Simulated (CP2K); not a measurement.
# AM1 run of Si2H5O (SMILES [SiH2]O[SiH3])

What is the vertical electron affinity of Si2H5O at AM1? 

The calculation is run with CP2K 2026.2.

5 further runs of the same task are left out: 2 that didn't finish, 3 set aside as unsound or not needed. Runs told in other sessions of the task aren't counted.

### 1 The system as given

Si2H5O: 8 atoms, total charge 0, spin state doublet. As SMILES, `[SiH2]O[SiH3]`. The shape is that of a PBE0-D4/def2-TZVP optimisation. This is one conformer, not always the lowest.

Bond lengths: Si1–O2 1.637 Å, O2–Si3 1.638 Å, Si1–H4 1.490 Å, Si1–H5 1.494 Å, Si3–H6 1.482 Å, Si3–H7 1.485 Å, Si3–H8 1.486 Å. Angles: Si1–O2–Si3 146.3°, O2–Si1–H4 107.9°, O2–Si1–H5 109.9°, O2–Si3–H6 108.1°, O2–Si3–H7 109.9°, O2–Si3–H8 110.1°, H4–Si1–H5 110.4°, H6–Si3–H7 109.7°, H6–Si3–H8 109.8°, H7–Si3–H8 109.2°.

### 2 A single-point energy at AM1

The input, molecule.inp:

```
&GLOBAL
  PROJECT molecule
  RUN_TYPE ENERGY
  PRINT_LEVEL MEDIUM
&END GLOBAL

&FORCE_EVAL
  METHOD Quickstep
  &DFT
    CHARGE 0
    MULTIPLICITY 2
    UKS T
    &QS
      METHOD AM1
      EPS_DEFAULT 1.0E-10
      &SE
        &COULOMB
          CUTOFF [angstrom] 50
          RC_RANGE [angstrom] 0
        &END COULOMB
        &EXCHANGE
          CUTOFF [angstrom] 50
          RC_RANGE [angstrom] 0
        &END EXCHANGE
      &END SE
    &END QS
    &POISSON
      PERIODIC NONE
      POISSON_SOLVER ANALYTIC
    &END POISSON
    &SCF
      SCF_GUESS ATOMIC
      EPS_SCF 1.0E-07
      MAX_SCF 50
      &OT ON
        MINIMIZER DIIS
        PRECONDITIONER FULL_ALL
      &END OT
      &OUTER_SCF
        EPS_SCF 1.0E-07
        MAX_SCF 10
      &END OUTER_SCF
    &END SCF
    # extra output
    &PRINT
      &MOMENTS
        PERIODIC F
        REFERENCE COM
        MAX_MOMENT 1
      &END MOMENTS
      &MO_CUBES
        NLUMO 1
        NHOMO -1
        WRITE_CUBE F
      &END MO_CUBES
      &HIRSHFELD OFF
      &END HIRSHFELD
    &END PRINT
  &END DFT
  # atoms, cell and kinds
  &SUBSYS
    &CELL
      ABC [angstrom] 15.8 16.2 16.3
      PERIODIC NONE
    &END CELL
    &COORD
      Si     6.633150     8.989300     7.260700
      O      7.562050     7.777100     7.849700
      Si     8.679350     7.333300     8.962500
      H      6.011550     8.514400     5.993000
      H      7.473750    10.198300     7.007900
      H      9.206250     6.001700     8.579700
      H      8.052450     7.257000    10.307000
      H      9.788450     8.322300     8.996400
    &END COORD
  &END SUBSYS
&END FORCE_EVAL
```

Run with:

```sh
$ OMP_NUM_THREADS=1 cp2k.psmp molecule.inp > molecule.out
```

Output:

```text
CP2K| version string:                                       CP2K version 2026.2
[...]
 GLOBAL| Method name                                                        CP2K
[...]
 GLOBAL| Run type                                                         ENERGY
[...]
                             - Atoms:                                          8
[...]
                             - Spherical basis functions:                     17
[...]
 Number of electrons:                                                         10
[...]
     1 OT DIIS     0.15E+00    0.0     0.18038068       -17.4531381259 -1.75E+01
[...]
     9 OT DIIS     0.15E+00    0.0     0.00000010       -20.4562481453 -1.88E-11
  *** SCF run converged in     9 steps ***
  Core-core repulsion energy [eV]:                            841.36966537553542
  Core Hamiltonian energy [eV]:                              -874.41277938630151
  Two-electron integral energy [eV]:                        -1047.19941307207250
  Electronic energy [eV]:                                   -1398.01248592233765
  Total energy [eV]:                                         -556.64282054680234
  Atomic reference energy [eV]:                               554.36511315234634
  Heat of formation [kcal/mol]:                               -52.52518447848271
[...]
 SE_DIPOLE| Moment [Debye]          0.20900164      -0.35943496      -0.78700701
 SE_DIPOLE| Derivative [a.u.]       0.00000000       0.00000000       0.00000000
 *** WARNING in qs_scf_post_se.F:140 :: Printing of MO cube files not ***
 *** implemented for Semi-Empirical method.                           ***
 ENERGY| Total FORCE_EVAL ( QS ) energy [hartree]            -20.456248145302801
[...]
```

Wall time 0.87 s (1 thread of Arm Neoverse V2, shared host).

### 3 The singlet anion

The input, gas.inp:

```
&GLOBAL
    PROJECT_NAME gas
    RUN_TYPE ENERGY
    PRINT_LEVEL MEDIUM
&END GLOBAL

&FORCE_EVAL
    METHOD QUICKSTEP
    &DFT
        CHARGE -1
        &QS
            METHOD AM1
            EPS_DEFAULT 1.0E-10
            &SE
                &COULOMB
                    CUTOFF [angstrom] 50
                    RC_RANGE [angstrom] 0
                &END COULOMB
                &EXCHANGE
                    CUTOFF [angstrom] 50
                    RC_RANGE [angstrom] 0
                &END EXCHANGE
            &END SE
        &END QS
        &POISSON
            PERIODIC NONE
            POISSON_SOLVER ANALYTIC
        &END POISSON
        &SCF
            SCF_GUESS ATOMIC
            EPS_SCF 1.0E-07
            MAX_SCF 50
            &OT
                MINIMIZER DIIS
                PRECONDITIONER FULL_ALL
            &END OT
            &OUTER_SCF
                EPS_SCF 1.0E-07
                MAX_SCF 10
            &END OUTER_SCF
        &END SCF
        &PRINT
            &MOMENTS
                PERIODIC F
                REFERENCE COM
                MAX_MOMENT 1
            &END MOMENTS
            &MO_CUBES
                NLUMO 1
                NHOMO -1
                WRITE_CUBE F
            &END MO_CUBES
            &HIRSHFELD OFF
            &END HIRSHFELD
        &END PRINT
    &END DFT
    &SUBSYS
        &CELL
            ABC 15.8 16.2 16.3
            PERIODIC NONE
        &END CELL
        &COORD
            Si     6.633150     8.989300     7.260700
            O      7.562050     7.777100     7.849700
            Si     8.679350     7.333300     8.962500
            H      6.011550     8.514400     5.993000
            H      7.473750    10.198300     7.007900
            H      9.206250     6.001700     8.579700
            H      8.052450     7.257000    10.307000
            H      9.788450     8.322300     8.996400
        &END COORD
    &END SUBSYS
&END FORCE_EVAL
```

Run with:

```sh
$ OMP_NUM_THREADS=1 cp2k.psmp gas.inp > gas.out
```

Output:

```text
CP2K| version string:                                       CP2K version 2026.2
[...]
 GLOBAL| Method name                                                        CP2K
[...]
 GLOBAL| Run type                                                         ENERGY
[...]
                             - Atoms:                                          8
[...]
                             - Spherical basis functions:                     17
[...]
 Number of electrons:                                                         20
[...]
     1 OT DIIS     0.15E+00    0.0     0.35204436       -17.7192856783 -1.77E+01
[...]
    10 OT DIIS     0.15E+00    0.0     0.00000008       -20.4781627990 -4.90E-13
  *** SCF run converged in    10 steps ***
  Core-core repulsion energy [eV]:                            841.36966537553542
  Core Hamiltonian energy [eV]:                              -896.17805521153366
  Two-electron integral energy [eV]:                        -1004.86151752984426
  Electronic energy [eV]:                                   -1398.60881397645585
  Total energy [eV]:                                         -557.23914860092032
  Atomic reference energy [eV]:                               554.36511315234634
  Heat of formation [kcal/mol]:                               -66.27683718351570
[...]
 SE_DIPOLE| Moment [Debye]         -4.47422540       3.32746874      -2.30402535
 SE_DIPOLE| Derivative [a.u.]       0.00000000       0.00000000       0.00000000
 *** WARNING in qs_scf_post_se.F:140 :: Printing of MO cube files not ***
 *** implemented for Semi-Empirical method.                           ***
 ENERGY| Total FORCE_EVAL ( QS ) energy [hartree]            -20.478162799010292
[...]
```

It took 0.54 s on 1 thread of Arm Neoverse V2, shared host.

### 4 Outcome

Level: AM1.

| quantity | value |
| --- | --- |
| doublet Si2H5O: total energy | -20.45625 Eh |
| doublet Si2H5O: dipole moment | 0.89 D |
| doublet Si2H5O: heat of formation | -52.5 kcal/mol |
| singlet anion: total energy | -20.47816 Eh |
| singlet anion: heat of formation | -66.3 kcal/mol |
| vertical electron affinity (to the singlet anion) | 0.596 eV |

At fixed nuclei the extra electron is bound by 0.60 eV (57.5 kJ/mol). A minimal valence basis can't be trusted even for the sign of an electron affinity.
